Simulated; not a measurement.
in.yaml

```yaml
crystal:
  periodic: [false, false, false]
  atoms:
    - {symbol: B, position_ang: [0.000000, 0.000000, 0.207806]}
    - {symbol: Be, position_ang: [0.000000, 0.000000, -1.605007]}
    - {symbol: H, position_ang: [0.000000, 0.000000, 1.397201]}
basis:
  gaussian: {orbitals: 6-31G}
magnetization: {spin_polarized: true, initial_magnetization: 2}
correlation: {method: ccsdt_q, electrons: outside_noble_gas}
```

```sh
$ dft run in.yaml --threads 1 --pin off --events-out ev --progress --plain --max-ram 2393MiB
```

Output:

```
437 factors; integrals over basis functions are off by at most 2.1e-7 eV
mean field evaluation 1: about -1080.2547 eV, gradient 7.5e0 eV
mean field evaluation 2: about -1080.2576 eV, gradient 7.5e0 eV
mean field evaluation 4: about -1081.6197 eV, gradient 1.1e0 eV
mean field evaluation 8: about -1081.6558 eV, gradient 1.5e-3 eV
mean field evaluation 16: about -1081.6533 eV, gradient 1.9e-1 eV
mean field evaluation 32: about -1081.5861 eV, gradient 2.3e0 eV
mean field evaluation 64: about -1080.1436 eV, gradient 7.8e0 eV
mean field evaluation 96: about -1080.1336 eV, gradient 1.6e0 eV
mean field -1081.65579325 eV, -39.7501172294 hartree, gradient 4.8e-6 eV, S^2 2.006044; 5 other end points of the search recorded, 0 dependent functions left out
determinant -1081.65579325 eV, -39.7501172294 hartree, with singles and doubles -1083.37960855 eV, -39.8134662732 hartree
determinant -1080.31390915 eV, -39.7008038982 hartree, with singles and doubles -1082.51866135 eV, -39.7818270472 hartree
2 core orbitals not correlated: weight in the atoms' cores, before any rotation towards them, 1.000 or more for the frozen orbitals, at most 0.000 for the correlated occupied ones
reference -1081.65579325 eV, -39.7501172294 hartree; 4, 2 occupied and 14, 16 virtual orbitals, 437 factors
second order -1.20829101 eV of doubles, -0.00000000 eV of singles
cycle   1  -1.52586091 eV  change   -3.2e-1 eV  update   5.6e-2
cycle   2  -1.74892854 eV  change   -2.2e-1 eV  update   3.0e-2
cycle   3  -1.77530662 eV  change   -2.6e-2 eV  update   1.1e-2
cycle   4  -1.77822218 eV  change   -2.9e-3 eV  update   3.8e-3
cycle   5  -1.77814983 eV  change    7.2e-5 eV  update   1.9e-3
cycle   6  -1.77799272 eV  change    1.6e-4 eV  update   7.6e-4
cycle   7  -1.77824199 eV  change   -2.5e-4 eV  update   4.2e-4
cycle   8  -1.77836490 eV  change   -1.2e-4 eV  update   2.2e-4
cycle   9  -1.77831016 eV  change    5.5e-5 eV  update   1.1e-4
cycle  10  -1.77831510 eV  change   -4.9e-6 eV  update   4.2e-5
cycle  11  -1.77832594 eV  change   -1.1e-5 eV  update   2.0e-5
cycle  12  -1.77832895 eV  change   -3.0e-6 eV  update   8.3e-6
cycle  13  -1.77832872 eV  change    2.3e-7 eV  update   4.5e-6
cycle  14  -1.77832508 eV  change    3.6e-6 eV  update   2.1e-6
cycle  15  -1.77832362 eV  change    1.5e-6 eV  update   8.9e-7
cycle  16  -1.77832336 eV  change    2.6e-7 eV  update   3.9e-7
perturbative correction -0.00123255 eV, -0.0000452955 hartree
Total energy: -1083.43534916 eV, -39.8155147029 hartree
```

For the same geometry and basis full CI lies 0.3 meV lower.

Ran on 1 thread of Intel Xeon, shared host: 1.4 s wall, 0.14 GiB peak host memory.
